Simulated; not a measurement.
CH₄, triplet, at the geometry of the source list (a higher spin typed on purpose: for a closed-shell molecule this is an excited state), with bond 5-1 at 1.4 times its length; SC-NEVPT2/def2-SVP, CASSCF(2,3) run with an electronic-structure code.

Input for the program:
Input:
```yaml
crystal:
  periodic: [false, false, false]
  atoms:
    - {symbol: C, position_ang: [0.00020000, -0.00010000, 0.00020000]}
    - {symbol: H, position_ang: [-0.72360000, -0.29990000, -0.74650000]}
    - {symbol: H, position_ang: [0.09800000, 1.07780000, -0.00650000]}
    - {symbol: H, position_ang: [-0.33260000, -0.32640000, 0.97690000]}
    - {symbol: H, position_ang: [1.34112000, -0.63178000, -0.31382000]}
basis:
  gaussian:
    orbitals: def2-SVP
correlation: {method: sc_nevpt2, electrons: all, active_space: {window: {electrons: 2, orbitals: 3}}}
magnetization: {spin_polarized: false, initial_magnetization: 2}
```

It wrote (shortened):

```
Functional definition: HF
357 factors; integrals over basis functions are off by at most 1.2e-3 eV
mean field evaluation 1: about -1084.8100 eV, gradient 1.3e1 eV
mean field evaluation 2: about -1084.8121 eV, gradient 1.3e1 eV
mean field evaluation 4: about -1086.0352 eV, gradient 1.2e0 eV
mean field evaluation 8: about -1086.0436 eV, gradient 9.5e-4 eV
mean field -1086.04359669 eV, -39.9113660316 hartree, gradient 2.6e-6 eV, S^2 2.000000; 0 other end points of the search recorded, 0 dependent functions left out
reference -1086.04359669 eV, -39.9113660316 hartree; 6, 4 occupied and 28, 30 virtual orbitals, 357 factors
state -1086.04359669 eV, -39.9113660316 hartree
state -1086.04359669 eV, -39.9113660316 hartree; corrected -1089.79935847 eV, -40.0493877311 hartree
WARN: 1 active orbitals are nearly empty or full. The corrections depend on them more than the energy does, and are more stable in an active space without them
Total energy: -1089.79935847 eV, -40.0493877311 hartree
```
